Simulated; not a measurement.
Born–Oppenheimer molecular dynamics of ClH4NSi (7 atoms, charge 0, multiplicity 1). It starts at the highest image of a converged band. Of that band: A structure lower than the last end lies on the path between it and the top, so the climb from that side starts below the end, which may itself be a saddle point or a shallow side well. Neighbouring images differ by up to 1.2 eV, so the band resolves the path poorly. A vibrational analysis at the climbing image gives one clearly imaginary mode, 1347i cm⁻¹: a first-order saddle point.

Theory: RKS LDA/6-31G* in the program.

- ensemble: NVE (velocity Verlet)
- time step: 0.5 fs
- steps asked: 200
- starting velocities drawn for: 300 K
- seed: 9408

First frame:

```xyz
7
Properties=species:S:1:pos:R:3
Si 0.320 0.129 -0.256
N 0.925 -0.068 1.493
H 0.459 -0.578 2.264
H 1.498 0.704 1.856
H 1.735 -0.411 0.421
Cl -0.937 1.806 -0.383
H -0.642 -1.036 -0.232
```

Question: What does the run give?

Answer: All steps were run.

| Item | Value |
| --- | --- |
| steps done | 200 |
| time covered | 100 fs |
| mean temperature over the second half | 1138 K |
| spread of the potential energy over the second half | 26.4 meV per atom |
| mean potential energy of the second half above the start | -77.4 meV per atom |

The conserved energy stayed within 0.51 meV per atom of its start (net change 0.075 meV per atom), so the integration is sound. The kinetic energy rose, since the run started high on the potential surface and went downhill. A run of 0.1 ps of so small a system gives no equilibrium averages. The orbitals stay closed-shell, which can raise the energy where a bond breaks towards radicals; this wasn't checked here.

Question: What happens to the structure?

Answer: Between its relaxed ends the band would form N2–H5 and break Si1–H5. These pairs go: N2–H5 1.39 → 1.10 Å, Si1–H5 1.66 → 2.57 Å. In the last frame they stand as after the step (other bonds may differ from the relaxed reactants and products). It ends as one piece, ClH4NSi. Pairs count as bonded within 1.25 times the sum of covalent radii (0.12 Å more for H–H). Another seed would give other details.

Question: How do temperature and energy run in time?

Answer: 
```csv
time (fs),T (K),potential energy less start (eV),conserved less start (meV/atom)
0,300,0.000,0.00
5,198,0.066,0.07
10,271,0.019,0.06
15,718,-0.269,0.09
20,1425,-0.727,-0.02
25,1688,-0.899,-0.24
30,1691,-0.900,-0.05
35,1406,-0.716,-0.13
40,1292,-0.641,0.06
45,829,-0.341,0.12
50,1067,-0.495,0.15
55,540,-0.153,0.35
60,714,-0.266,0.20
65,746,-0.286,0.35
70,1092,-0.510,0.18
75,1036,-0.473,0.39
80,1300,-0.645,0.11
85,1462,-0.751,0.07
90,1333,-0.668,0.02
95,1396,-0.708,0.12
100,1278,-0.631,0.07
```

Time of the run: 3.3 min on 1 thread of Arm Neoverse V1, on a shared host, peak memory 0.1 GiB.
